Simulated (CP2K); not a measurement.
**C3H8O2 (dimethoxymethane): B3LYP/6-31G(d) (spherical functions)**

What is the energy change on altering one bond length of C3H8O2 (dimethoxymethane) at B3LYP/6-31G* (spherical functions)? 

The calculation is run with CP2K 2026.2.

**1. The system as given**

C3H8O2: 13 atoms, total charge 0, spin state singlet. As SMILES, `COCOC`. The coordinates come from a PBE0-D4/def2-TZVP relaxation. This is one conformer, not always the lowest.

Bond lengths: C1–O2 1.409 Å, O2–C3 1.392 Å, C3–O4 1.392 Å, O4–C5 1.409 Å, C1–H6 1.090 Å, C1–H7 1.098 Å, C1–H8 1.095 Å, C3–H9 1.098 Å, C3–H10 1.098 Å, C5–H11 1.090 Å, C5–H12 1.098 Å, C5–H13 1.095 Å. Some angles: C1–O2–C3 113.2°, O2–C3–O4 113.9°, C3–O4–C5 113.2°, O2–C1–H6 107.2°, O2–C1–H7 110.9°, O2–C1–H8 111.8°, O2–C3–H9 110.9°, O2–C3–H10 105.4°, O4–C3–H9 105.4°, O4–C3–H10 110.9°.

**2. The energy at B3LYP/6-31G(d) (spherical functions)**

calc.inp reads:

```
&GLOBAL
    PROJECT calc
    RUN_TYPE ENERGY
    PRINT_LEVEL MEDIUM
&END
&FORCE_EVAL
    METHOD Quickstep
    &DFT
        BASIS_SET_FILE_NAME ./6_31gs.basis
        POTENTIAL_FILE_NAME POTENTIAL
        CHARGE 0
        MULTIPLICITY 1
        &QS
            METHOD GAPW
            EPS_DEFAULT 1.0E-10
        &END
        &MGRID
            CUTOFF 280
            REL_CUTOFF 50
            NGRIDS 4
        &END
        &POISSON
            PERIODIC NONE
            POISSON_SOLVER MULTIPOLE
        &END
        &SCF
            SCF_GUESS ATOMIC
            EPS_SCF 1.0E-07
            MAX_SCF 150
            ADDED_MOS 3
            &DIAGONALIZATION
                ALGORITHM STANDARD
            &END
            &MIXING
                METHOD DIRECT_P_MIXING
                ALPHA 0.4
            &END
        &END
        &XC
            &XC_FUNCTIONAL
                &HYB_GGA_XC_B3LYP
                &END
            &END
            &HF
                FRACTION 0.2
                &SCREENING
                    EPS_SCHWARZ 1.0E-10
                    SCREEN_ON_INITIAL_P F
                &END
                &INTERACTION_POTENTIAL
                    POTENTIAL_TYPE COULOMB
                &END
                &MEMORY
                    MAX_MEMORY 1050
                &END
            &END
        &END
        &PRINT
            &MOMENTS
                PERIODIC F
                REFERENCE COM
                MAX_MOMENT 1
            &END
            &MO ON
                ENERGIES T
                OCCUPATION_NUMBERS T
                NDIGITS 6
                &EACH
                    QS_SCF 0
                &END
                ADD_LAST NUMERIC
            &END
            &LOWDIN ON
            &END
            &HIRSHFELD OFF
            &END
        &END
    &END
    &SUBSYS
        &CELL
            ABC [angstrom] 10.6 10.7 11.5
            PERIODIC NONE
        &END
        &COORD
            UNIT bohr
            C     -1.9358354    -1.4915608     2.5507523
            O      0.4954862    -0.4824471     2.1537209
            C      1.5333238    -1.1618036    -0.1651621
            O      0.2912068    -0.1177299    -2.2347901
            C      0.5601148     2.5259969    -2.3954168
            H     -2.5314771    -0.9172731     4.4363211
            H     -1.9038991    -3.5644014     2.4532425
            H     -3.2947375    -0.7868820     1.1597249
            H      1.4395934    -3.2151800    -0.4431408
            H      3.5077096    -0.5302572    -0.0931635
            H     -0.4047793     3.1318431    -4.1105323
            H      2.5611458     3.0621122    -2.5193829
            H     -0.2789236     3.4820094    -0.7643942
        &END
        &TOPOLOGY
            &CENTER_COORDINATES
            &END
        &END
        &KIND C
            BASIS_SET 6-31Gs
            POTENTIAL ALL
            LEBEDEV_GRID 194
            RADIAL_GRID 100
        &END
        &KIND O
            BASIS_SET 6-31Gs
            POTENTIAL ALL
            LEBEDEV_GRID 194
            RADIAL_GRID 100
        &END
        &KIND H
            BASIS_SET 6-31Gs
            POTENTIAL ALL
            LEBEDEV_GRID 194
            RADIAL_GRID 100
        &END
    &END
&END
```

On the command line:

```sh
$ OMP_NUM_THREADS=1 cp2k.psmp calc.inp > calc.out
```

Log:

```text
CP2K| version string:                                       CP2K version 2026.2
[...]
 GLOBAL| Method name                                                        CP2K
[...]
 GLOBAL| Run type                                                         ENERGY
[...]
 DFT| Spin restricted Kohn-Sham (RKS) calculation                            RKS
 DFT| Multiplicity                                                             1
[...]
 DFT| Charge                                                                   0
[...]
 FUNCTIONAL| HYB_GGA_XC_B3LYP:
[...]
 QS| Method:                                                                GAPW
[...]
 QS| Density cutoff [a.u.]:                                                140.0
[...]
 QS| Relative density cutoff [a.u.]:                                        25.0
[...]
                             - Atoms:                                         13
[...]
                             - Spherical basis functions:                     86
[...]
 Number of electrons:                                                         42
[...]
     1 P_Mix/Diag. 0.40E+00    4.5     0.50337710      -270.4309424439 -2.70E+02
[...]
    14 DIIS/Diag.  0.10E-06    1.6     0.00000002      -269.5460989435 -5.68E-13
  *** SCF run converged in    14 steps ***
[...]
  Overlap energy of the core charge distribution:               0.00000623820472
  Self energy of the core charge distribution:               -244.44227198384587
  Core Hamiltonian energy:                                    -30.38840787723525
  Hartree energy:                                              81.23408035342715
  Exchange-correlation energy:                                -12.87372550821823
  Hartree-Fock Exchange energy:                                -6.98058149838623
[...]
                     Mulliken Population Analysis
 #  Atom  Element  Kind  Atomic population                           Net charge
       1     C        1          6.201299                             -0.201299
       2     O        2          8.455191                             -0.455191
       3     C        1          5.805602                              0.194398
       4     O        2          8.455269                             -0.455269
       5     C        1          6.201169                             -0.201169
       6     H        3          0.844631                              0.155369
       7     H        3          0.869973                              0.130027
       8     H        3          0.849968                              0.150032
       9     H        3          0.876000                              0.124000
      10     H        3          0.876103                              0.123897
      11     H        3          0.844779                              0.155221
      12     H        3          0.870104                              0.129896
[...]
  Dipole moment [Debye]
    X= -0.2163193E+00 Y=  0.1614340E+00 Z=  0.2508786E-01  Total=      0.2710800
 ENERGY| Total FORCE_EVAL ( QS ) energy [hartree]           -269.546098943501875
[...]
```

It took 27 s on 1 thread of Arm Neoverse V1, shared host; peak memory 0.7 GiB.

**3. The distorted shape at the same level**

molecule.inp reads:

```
&GLOBAL
  PROJECT molecule
  RUN_TYPE ENERGY
  PRINT_LEVEL MEDIUM
&END GLOBAL

&FORCE_EVAL
  METHOD Quickstep
  &DFT
    BASIS_SET_FILE_NAME ./6_31gs.basis
    POTENTIAL_FILE_NAME POTENTIAL
    CHARGE 0
    MULTIPLICITY 1
    &QS
      METHOD GAPW
      EPS_DEFAULT 1.0E-10
    &END QS
    &MGRID
      CUTOFF 280
      REL_CUTOFF 50
      NGRIDS 4
    &END MGRID
    &POISSON
      PERIODIC NONE
      POISSON_SOLVER MULTIPOLE
    &END POISSON
    &SCF
      SCF_GUESS ATOMIC
      EPS_SCF 1.0E-07
      MAX_SCF 150
      ADDED_MOS 10
      &DIAGONALIZATION
        ALGORITHM STANDARD
      &END DIAGONALIZATION
      &MIXING
        METHOD DIRECT_P_MIXING
        ALPHA 0.4
      &END MIXING
    &END SCF
    &XC
      &XC_FUNCTIONAL
        &HYB_GGA_XC_B3LYP
        &END HYB_GGA_XC_B3LYP
      &END XC_FUNCTIONAL
      &HF
        FRACTION 0.2
        &SCREENING
          EPS_SCHWARZ 1.0E-10
          SCREEN_ON_INITIAL_P F
        &END SCREENING
        &INTERACTION_POTENTIAL
          POTENTIAL_TYPE COULOMB
        &END INTERACTION_POTENTIAL
        &MEMORY
          MAX_MEMORY 1050
        &END MEMORY
      &END HF
    &END XC
    &PRINT
      &MOMENTS
        PERIODIC F
        REFERENCE COM
        MAX_MOMENT 1
      &END MOMENTS
      &MO ON
        ENERGIES T
        OCCUPATION_NUMBERS T
        NDIGITS 6
        &EACH
          QS_SCF 0
        &END EACH
        ADD_LAST NUMERIC
      &END MO
      &LOWDIN ON
      &END LOWDIN
      &HIRSHFELD OFF
      &END HIRSHFELD
    &END PRINT
  &END DFT
  &SUBSYS
    &CELL
      ABC [angstrom] 11.9 10.7 11.5
      PERIODIC NONE
    &END CELL
    &COORD
      UNIT bohr
      C     -4.3050210    -2.2493920     2.4643559
      O     -1.8736994    -1.2402783     2.0673245
      C     -0.8358618    -1.9196348    -0.2515585
      O     -2.0779788    -0.8755611    -2.3211865
      C     -1.8090707     1.7681657    -2.4818132
      H     -4.9006627    -1.6751043     4.3499247
      H     -4.2730846    -4.3222326     2.3668461
      H     -5.6639230    -1.5447132     1.0733285
      H     -0.9295922    -3.9730112    -0.5295372
      H      3.5077096    -0.5302572    -0.0931635
      H     -2.7739649     2.3740119    -4.1969287
      H      0.1919603     2.3042810    -2.6057793
      H     -2.6481091     2.7241782    -0.8507906
    &END COORD
    &TOPOLOGY
      &CENTER_COORDINATES
      &END CENTER_COORDINATES
    &END TOPOLOGY
    &KIND C
      BASIS_SET 6-31Gs
      POTENTIAL ALL
      LEBEDEV_GRID 194
      RADIAL_GRID 100
    &END KIND
    &KIND O
      BASIS_SET 6-31Gs
      POTENTIAL ALL
      LEBEDEV_GRID 194
      RADIAL_GRID 100
    &END KIND
    &KIND H
      BASIS_SET 6-31Gs
      POTENTIAL ALL
      LEBEDEV_GRID 194
      RADIAL_GRID 100
    &END KIND
  &END SUBSYS
&END FORCE_EVAL
```

On the command line:

```sh
$ OMP_NUM_THREADS=1 cp2k.psmp -i molecule.inp -o molecule.out
```

Log, shortened:

```text
CP2K| version string:                                       CP2K version 2026.2
[...]
 GLOBAL| Method name                                                        CP2K
[...]
 GLOBAL| Run type                                                         ENERGY
[...]
 DFT| Spin restricted Kohn-Sham (RKS) calculation                            RKS
 DFT| Multiplicity                                                             1
[...]
 DFT| Charge                                                                   0
[...]
 FUNCTIONAL| HYB_GGA_XC_B3LYP:
[...]
 QS| Method:                                                                GAPW
[...]
 QS| Density cutoff [a.u.]:                                                140.0
[...]
 QS| Relative density cutoff [a.u.]:                                        25.0
[...]
                             - Atoms:                                         13
[...]
                             - Spherical basis functions:                     86
[...]
 Number of electrons:                                                         42
[...]
     1 P_Mix/Diag. 0.40E+00    4.5     0.46807313      -270.1692568555 -2.70E+02
[...]
    17 DIIS/Diag.  0.10E-06    1.7     0.00000005      -269.3856310873 -5.68E-14
  *** SCF run converged in    17 steps ***
[...]
  Overlap energy of the core charge distribution:               0.00000551773238
  Self energy of the core charge distribution:               -244.44227198384587
  Core Hamiltonian energy:                                    -30.85217691518888
  Hartree energy:                                              81.66259908397598
  Exchange-correlation energy:                                -12.70305650327762
  Hartree-Fock Exchange energy:                                -6.92325365566350
[...]
                     Mulliken Population Analysis
 #  Atom  Element  Kind  Atomic population                           Net charge
       1     C        1          6.207525                             -0.207525
       2     O        2          8.432077                             -0.432077
       3     C        1          5.689456                              0.310544
       4     O        2          8.404601                             -0.404601
[...]
  Dipole moment [Debye]
    X= -0.2775394E+01 Y= -0.5232599E-01 Z= -0.1444364E+00  Total=      2.7796429
 ENERGY| Total FORCE_EVAL ( QS ) energy [hartree]           -269.385631087310117
[...]
```

Run time: 33 s. Hardware: 1 thread of Arm Neoverse V1, shared host; peak memory 0.75 GiB.

**4. Results**

Level: B3LYP/6-31G* (spherical functions).

| quantity | value |
| --- | --- |
| first shape: total energy | -269.54610 Eh |
| first shape: dipole moment | 0.27 D |
| first shape: HOMO energy | -7.25 eV |
| first shape: LUMO energy | 2.65 eV |
| first shape: HOMO–LUMO gap | 9.90 eV |
| distorted shape: total energy | -269.38563 Eh |
| distorted shape: dipole moment | 2.78 D |
| distorted shape: HOMO energy | -6.24 eV |
| distorted shape: LUMO energy | -2.59 eV |
| distorted shape: HOMO–LUMO gap | 3.65 eV |
| energy change with the C3–H10 bond stretched from 1.098 to 2.415 Å | 4.367 eV |

What this shows: One bond (distorted shape) is far stretched, which a spin-restricted single reference describes badly; a broken-symmetry solution may lie lower. With the C3–H10 bond stretched from 1.098 to 2.415 Å the energy rises by 4.37 eV (421 kJ/mol). The first shape isn't relaxed at this level, so the change isn't measured from a minimum. A restricted reference can't describe the breaking bond well at this length.
